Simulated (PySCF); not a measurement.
# C5H9N: runs on many settings, part 2 of 2

PySCF 2.14.0. Atoms count from 0. The steps go on from the part before.

## Step 6: Spin-spin couplings: PBE0/pcJ-1

Job settings and geometry (Å):

```
{"job": {"kind": "j", "xc": "PBE0", "basis": "pcJ-1", "scf": {"guess": "sap"}}, "charge": 0, "multiplicity": 1}
C      2.453903     0.653612    -0.151944
C      1.823345     0.331765     0.973540
N      0.983285    -0.738573     1.145899
C     -0.092124    -0.968305     0.538601
C     -0.801911    -0.093379    -0.449876
C     -2.297769    -0.021065    -0.156806
H      3.211029     1.416220    -0.170359
H      2.268847     0.124255    -1.071294
H      2.055686     0.831021     1.907208
H     -0.587521    -1.904977     0.781382
H     -0.356875     0.904129    -0.440112
H     -0.650346    -0.520358    -1.446194
H     -2.472995     0.415470     0.823848
H     -2.800077     0.592610    -0.900668
H     -2.740890    -1.014436    -0.174931
```

With the program's defaults for keys left out, this is: PBE0/pcJ-1 indirect spin-spin coupling, non-relativistic, gas phase.

Standard output:

```text
final grid: 115384 points
cycle   1  E = -244.0493875999  dE =  3.917e+00  |g| = 3.944e+00  |ddm| = 1.759e+01
cycle   2  E = -224.5638589304  dE =  1.949e+01  |g| = 8.836e+00  |ddm| = 1.841e+01
cycle   3  E = -249.1184874640  dE = -2.455e+01  |g| = 2.220e+00  |ddm| = 5.897e+00
cycle   4  E = -249.3112771965  dE = -1.928e-01  |g| = 1.778e+00  |ddm| = 2.691e+00
cycle   5  E = -250.2966422393  dE = -9.854e-01  |g| = 4.797e-01  |ddm| = 1.954e+00
cycle   6  E = -250.3333765753  dE = -3.673e-02  |g| = 3.149e-01  |ddm| = 6.505e-01
cycle   7  E = -250.3523246218  dE = -1.895e-02  |g| = 1.451e-01  |ddm| = 3.201e-01
cycle   8  E = -250.3567933162  dE = -4.469e-03  |g| = 3.547e-02  |ddm| = 1.134e-01
cycle   9  E = -250.3571245334  dE = -3.312e-04  |g| = 8.555e-03  |ddm| = 3.692e-02
cycle  10  E = -250.3571373853  dE = -1.285e-05  |g| = 3.889e-03  |ddm| = 8.516e-03
cycle  11  E = -250.3571408562  dE = -3.471e-06  |g| = 8.678e-04  |ddm| = 3.139e-03
cycle  12  E = -250.3571410414  dE = -1.852e-07  |g| = 2.202e-04  |ddm| = 7.208e-04
cycle  13  E = -250.3571410520  dE = -1.056e-08  |g| = 1.059e-04  |ddm| = 3.054e-04
cycle  14  E = -250.3571410546  dE = -2.650e-09  |g| = 2.262e-05  |ddm| = 9.183e-05
cycle  15  E = -250.3571410548  dE = -1.299e-10  |g| = 6.991e-06  |ddm| = 3.131e-05
converged SCF energy = -250.3571410548

Indirect spin-spin couplings (Hz)
  i      j    bonds     total        FC       PSO       DSO        SD
  0 C    1 C    1     77.763    86.416    -8.832     0.179         -
  0 C    2 N    2      0.599     0.869    -0.289     0.023    -0.004
  0 C    3 C    3      5.906     5.679     0.270    -0.042         -
  0 C    4 C    4     -1.042    -1.133     0.075     0.016         -
  0 C    5 C    5      0.423     0.422     0.040    -0.039         -
  0 C    6 H    1    159.534   158.389     0.551     0.594         -
  0 C    7 H    1    153.158   151.951     0.547     0.660         -
  0 C    8 H    2      2.187     3.537    -0.810    -0.539         -
  0 C    9 H    4     -1.631    -1.628     0.388    -0.392         -
  0 C   10 H    5      0.802     0.749    -0.245     0.299         -
  0 C   11 H    5      1.924     1.997    -0.099     0.026         -
  0 C   13 H    6      0.266     0.278     0.120    -0.132         -
  1 C    2 N    1     -2.566    -4.911     2.495    -0.095    -0.055
  1 C    3 C    2     -5.157    -4.790    -0.287    -0.080         -
  1 C    4 C    3      5.756     5.883    -0.141     0.014         -
  1 C    5 C    4     -0.692    -0.697     0.043    -0.038         -
  1 C    6 H    2      0.409     2.110    -1.237    -0.464         -
  1 C    7 H    2     -4.759    -3.004    -1.311    -0.445         -
  1 C    8 H    1    165.330   164.372     0.028     0.929         -
  1 C    9 H    3     14.791    14.925     0.460    -0.594         -
  1 C   10 H    4     -0.248    -0.386    -0.232     0.371         -
  1 C   11 H    4     -2.536    -2.433     0.053    -0.156         -
  2 N    3 C    1    -10.848   -16.357     7.824    -0.079    -2.235
  2 N    4 C    2      3.257     2.552     0.709     0.020    -0.024
  2 N    5 C    3     -1.267    -1.301    -0.062     0.026     0.070
  2 N    6 H    3     -2.650    -2.612    -0.218     0.212    -0.032
  2 N    7 H    3     -1.667    -1.785    -0.020     0.016     0.122
  2 N    8 H    2     -5.414    -5.894     0.433     0.085    -0.038
  2 N    9 H    2    -11.817   -13.070     1.282     0.158    -0.188
  2 N   10 H    3     -1.671    -2.055     0.263     0.011     0.110
  2 N   11 H    3     -2.742    -2.706    -0.097     0.136    -0.075
  2 N   13 H    4     -0.217    -0.218    -0.155     0.140     0.016
  2 N   14 H    4      0.260     0.117    -0.020     0.107     0.055
  3 C    4 C    1     37.430    39.038    -1.849     0.242         -
  3 C    5 C    2     -0.897    -0.738    -0.185     0.026         -
  3 C    6 H    4     -2.530    -2.516     0.383    -0.397         -
  3 C    7 H    4     -2.478    -2.478    -0.075     0.075         -
  3 C    8 H    3      8.840     9.028     0.337    -0.525         -
  3 C    9 H    1    171.316   170.877    -0.548     0.987         -
  3 C   10 H    2     -5.919    -5.604    -0.273    -0.042         -
  3 C   11 H    2     -7.627    -7.623    -0.002    -0.002         -
  3 C   12 H    3      2.335     2.308    -0.076     0.103         -
  3 C   13 H    3     12.635    12.648     0.368    -0.381         -
  3 C   14 H    3      3.519     3.642    -0.231     0.108         -
  4 C    5 C    1     32.628    32.532    -0.080     0.175         -
  4 C    7 H    5      0.440     0.378    -0.145     0.207         -
  4 C    8 H    4     -1.414    -1.351     0.176    -0.239         -
  4 C    9 H    2     12.099    12.311     0.008    -0.220         -
  4 C   10 H    1    129.458   127.815     0.725     0.918         -
  4 C   11 H    1    124.443   122.538     1.027     0.878         -
  4 C   12 H    2     -4.430    -4.482     0.227    -0.174         -
  4 C   13 H    2     -3.602    -3.646     0.232    -0.189         -
  4 C   14 H    2     -4.851    -4.931     0.268    -0.187         -
  5 C    6 H    6     -0.188    -0.173     0.186    -0.200         -
  5 C    8 H    5      1.527     1.537     0.169    -0.178         -
  5 C    9 H    3      3.454     3.429    -0.013     0.038         -
  5 C   10 H    2     -3.167    -3.207     0.243    -0.203         -
  5 C   11 H    2     -6.605    -6.641     0.246    -0.210         -
  5 C   12 H    1    125.890   124.146     1.132     0.613         -
  5 C   13 H    1    126.971   125.229     1.158     0.584         -
  5 C   14 H    1    123.906   122.118     1.174     0.614         -
  6 H    7 H    2     -2.356    -2.646     3.826    -3.536         -
  6 H    8 H    3      9.747    10.136     0.317    -0.706         -
  6 H    9 H    5      0.832     0.948     1.496    -1.612         -
  6 H   10 H    6      0.259     0.282     0.207    -0.231         -
  6 H   11 H    6     -0.801    -0.715     0.717    -0.803         -
  7 H    8 H    3     16.130    16.594     2.849    -3.313         -
  7 H    9 H    5      0.679     0.765     0.848    -0.934         -
  7 H   10 H    6      0.296     0.273    -1.125     1.149         -
  7 H   11 H    6     -0.600    -0.674    -1.216     1.290         -
  8 H    9 H    4     -2.886    -2.757     1.758    -1.888         -
  8 H   11 H    5      3.169     3.280     1.368    -1.479         -
  8 H   12 H    6     -0.150    -0.116     0.141    -0.175         -
  8 H   13 H    6      0.273     0.334     0.755    -0.816         -
  9 H   10 H    3      9.163     9.291     2.664    -2.792         -
  9 H   11 H    3      1.701     1.771     0.866    -0.937         -
  9 H   12 H    4     -0.279    -0.216     0.133    -0.196         -
  9 H   13 H    4     -0.364    -0.317     1.527    -1.574         -
  9 H   14 H    4     -0.212    -0.266    -1.313     1.367         -
 10 H   11 H    2    -16.172   -16.339     2.213    -2.046         -
 10 H   12 H    3      4.238     4.342     0.344    -0.447         -
 10 H   13 H    3      2.978     3.089     0.365    -0.476         -
 10 H   14 H    3     14.641    14.716     2.741    -2.815         -
 11 H   12 H    3     15.877    15.959     2.799    -2.880         -
 11 H   13 H    3      5.133     5.243     0.396    -0.506         -
 11 H   14 H    3      3.742     3.835     0.440    -0.534         -
 12 H   13 H    2    -14.318   -14.381     2.839    -2.776         -
 12 H   14 H    2    -13.687   -13.773     2.781    -2.695         -
 13 H   14 H    2    -14.576   -14.653     2.858    -2.781         -
```

Run time: 79 s. Hardware: 1 thread of Arm Neoverse N1, shared host; peak memory 0.98 GiB.

Key values: J(C3,H9) 171.3 Hz, J(C1,H8) 165.3 Hz, J(C0,H6) 159.5 Hz (means over like pairs).

## Step 7: What came out

The summary covers parts 1 to 2.

| quantity | value |
| --- | --- |
| lowest singlet (BLYP/def2-SVPD) | 4.11 eV (302 nm), f = 0.049 |
| lowest triplet | 3.22 eV |
| largest coupling of the table (PBE0/pcJ-1) | 1J(C,H) C3–H9, 171.3 Hz |
| property runs in this session | 5, of which 1 failed and 1 gave unsound results |

Single values in the summary come from the first sound run of each kind (BLYP/def2-SVPD; PBE0/pcJ-1), which need not be the best level. The first singlet state (HOMO→LUMO 0.90) lies at 4.11 eV and is weak. The lowest triplet lies 0.90 eV below the lowest singlet. Of the pairs tabulated at PBE0/pcJ-1, C3–H9 couples most strongly (171.3 Hz; Fermi contact 170.9 Hz). Couplings across rotatable bonds belong to this one conformer; where others are populated, the observed values are averages.
